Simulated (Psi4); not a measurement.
**CCSD(T)/cc-pVDZ (sweep point 5) run of H3O+ (oxonium)**

What is the vertical singlet–triplet gap of H3O+ (oxonium) at CCSD(T)/cc-pVDZ (sweep point 5)? The job is set up through a Python script.

Program for the calculation: Psi4 1.11.

**1. The molecule**

The species is H3O+ (4 atoms), meant as a singlet with charge +1. As SMILES, `[OH3+]`. Geometry: relaxed at PBE0-D4/def2-TZVP.

Bond lengths: O1–H2 0.978 Å, O1–H3 0.978 Å, O1–H4 0.978 Å. Angles: H2–O1–H3 113.0°, H2–O1–H4 113.0°, H3–O1–H4 113.0°.

**2. The energy at CCSD(T)/cc-pVDZ (sweep point 5)**

The input, run.py:

```python
import psi4

psi4.set_memory(1600000000)
psi4.set_num_threads(1)
psi4.core.set_output_file('run.log', False)

geom = psi4.geometry("""
1 1
O      0.181970    -0.056700    -0.052760
H      0.219060     0.918440     0.015140
H     -0.408890    -0.368290    -0.767380
H      0.007860    -0.493450     0.805020
symmetry c1
""")

psi4.set_options({
    'basis': 'cc-pVDZ',
    'reference': 'rhf',
    'puream': True,
    'scf_type': 'pk',
    'num_frozen_docc': 1,
})

result = psi4.energy('ccsd(t)')
print('E =', round(result, 9))
```

Run with:

```
$ python run.py
```

run.log:

```text
[...]
  Running in c1 symmetry.
[...]
  Nuclear repulsion =   13.956307360664804
[...]
  Multiplicity = 1
[...]
  Nalpha       = 5
  Nbeta        = 5
[...]
    Number of basis functions: 29
[...]
   @RHF iter   1:   -76.27593218816921    6.72044e-02   8.83367e-03 DIIS/ADIIS
[...]
   @RHF iter   9:   -76.31149675258639   -2.84217e-13   2.31732e-09 DIIS
[...]
    Orbital Energies [Eh]
    ---------------------
    Doubly Occupied:
       1A    -21.007409     2A     -1.799562     3A     -1.133857
       4A     -1.133826     5A     -0.949366
[...]
  @RHF Final Energy:   -76.31149675258639
   => Energetics <=
    Nuclear Repulsion Energy =             13.9563073606648036
    One-Electron Energy =                -128.4875682558213157
    Two-Electron Energy =                  38.2197641425701136
    Total Energy =                        -76.3114967525863932
[...]
 Multipole Moments:
 ------------------------------------------------------------------------------------
     Multipole            Electronic (a.u.)      Nuclear  (a.u.)        Total (a.u.)
 ------------------------------------------------------------------------------------
 L = 1.  Multiply by 2.5417464519 to convert [e a0] to [Debye]
 Dipole X            :         -0.0235625           -0.5737000           -0.5972625
 Dipole Y            :          0.0073725            0.1787591            0.1861315
 Dipole Z            :          0.0068052            0.1663531            0.1731583
 Magnitude           :                                                    0.6491157
[...]
      * MP2 total energy                      =  -76.514504934269524
[...]
      * CCSD total energy                     =  -76.525686672092945
[...]
      * CCSD(T) total energy                  =  -76.528851209137201
```

Standard output:

```text
E = -76.528851209
```

Wall time 3.6 s (1 thread of Intel Xeon at 2.70GHz, shared host); peak memory 0.2 GiB.

**3. The triplet, same level**

The input, calc.py:

```python
import psi4

psi4.set_memory('1600 MB')
psi4.set_num_threads(1)
psi4.core.set_output_file('h3o.out', False)

molecule = psi4.geometry("""
1 3
O      0.181970    -0.056700    -0.052760
H      0.219060     0.918440     0.015140
H     -0.408890    -0.368290    -0.767380
H      0.007860    -0.493450     0.805020
symmetry c1
""")

psi4.set_options({
    'reference': 'uhf',
    'puream': True,
    'scf_type': 'pk',
    'num_frozen_docc': 1,
    'maxiter': 100,
})

energy_value = psi4.energy("ccsd(t)/cc-pVDZ")
print(f'total energy {energy_value:.8f} hartree = {energy_value * 27.211386:.5f} eV')
```

Run with:

```
$ python calc.py
```

h3o.out:

```text
[...]
  Running in c1 symmetry.
[...]
  Nuclear repulsion =   13.956307360664804
[...]
  Multiplicity = 3
[...]
  Nalpha       = 6
  Nbeta        = 4
[...]
    Number of basis functions: 29
[...]
   @UHF iter   1:   -75.87188491187929    4.71252e-01   1.17064e-02 ADIIS/DIIS
[...]
   @UHF iter  12:   -75.92866424156297   -3.69482e-13   6.46071e-09 DIIS
[...]
   @S^2 Observed:                2.003658130E+00
[...]
    Orbital Energies [Eh]
    ---------------------
    Alpha Occupied:
       1A    -21.250401     2A     -2.054127     3A     -1.316348
       4A     -1.316324     5A     -1.270832     6A     -0.472367
    Alpha Virtual:
       7A     -0.129364     8A     -0.129357     9A      0.332580
      10A      0.332633    11A      0.374323    12A      0.564232
      13A      0.712339    14A      0.712353    15A      0.924788
      16A      0.924865    17A      1.165377    18A      1.314251
      19A      1.617589    20A      1.617647    21A      1.662331
      22A      1.946182    23A      1.946230    24A      2.050686
      25A      2.868392    26A      2.868479    27A      3.180442
[...]
  @UHF Final Energy:   -75.92866424156297
   => Energetics <=
    Nuclear Repulsion Energy =             13.9563073606648036
    One-Electron Energy =                -126.5162304609203687
    Two-Electron Energy =                  36.6312588586925898
    Total Energy =                        -75.9286642415629700
  UHF NO Occupations:
  HONO-2 :    4  A 1.9984240
  HONO-1 :    5  A 1.0000000
[...]
 Multipole Moments:
 ------------------------------------------------------------------------------------
     Multipole            Electronic (a.u.)      Nuclear  (a.u.)        Total (a.u.)
 ------------------------------------------------------------------------------------
 L = 1.  Multiply by 2.5417464519 to convert [e a0] to [Debye]
 Dipole X            :          0.4863510           -0.5737000           -0.0873490
 Dipole Y            :         -0.1516139            0.1787591            0.0271452
 Dipole Z            :         -0.1409062            0.1663531            0.0254469
 Magnitude           :                                                    0.0949434
[...]
      * MP2 total energy                      =  -76.098476093694472
[...]
      * CCSD total energy                     =  -76.116638914993246
[...]
      * CCSD(T) total energy                     =  -76.120009114200599
```

Standard output:

```text
total energy -76.12000911 hartree = -2071.33095 eV
```

Run time: 4.2 s. Hardware: 1 thread of Intel Xeon at 2.70GHz, shared host; peak memory 0.2 GiB.

**4. Results**

Level: CCSD(T)/cc-pVDZ (sweep point 5), 1 core orbital frozen.

| quantity | value |
| --- | --- |
| singlet: total energy | -76.52885 Eh |
| singlet: HOMO energy (Hartree–Fock orbitals) | -25.83 eV |
| singlet: LUMO energy (Hartree–Fock orbitals) | -3.42 eV |
| singlet: HOMO–LUMO gap (Hartree–Fock orbitals) | 22.42 eV |
| singlet: correlation energy (1 core orbital frozen) | -217.4 mEh |
| singlet: (T) correction | -3.16 mEh |
| singlet: T1 diagnostic | 0.006 |
| triplet: total energy | -76.12001 Eh |
| triplet: HOMO energy (Hartree–Fock orbitals) (highest over α and β) | -12.85 eV |
| triplet: LUMO energy (Hartree–Fock orbitals) (lowest over α and β) | -11.54 eV |
| triplet: correlation energy (1 core orbital frozen) | -191.3 mEh |
| triplet: (T) correction | -3.37 mEh |
| triplet: ⟨S²⟩ of the reference determinant | 2.004 |
| triplet: T1 diagnostic | 0.012 |
| vertical energy of the triplet above the singlet | 11.125 eV |

In words: At this shape the triplet lies 11.13 eV (1073 kJ/mol) above the singlet. The triples (singlet) make up 1.5 % of the correlation energy. The triples (triplet) make up 1.8 % of the correlation energy.
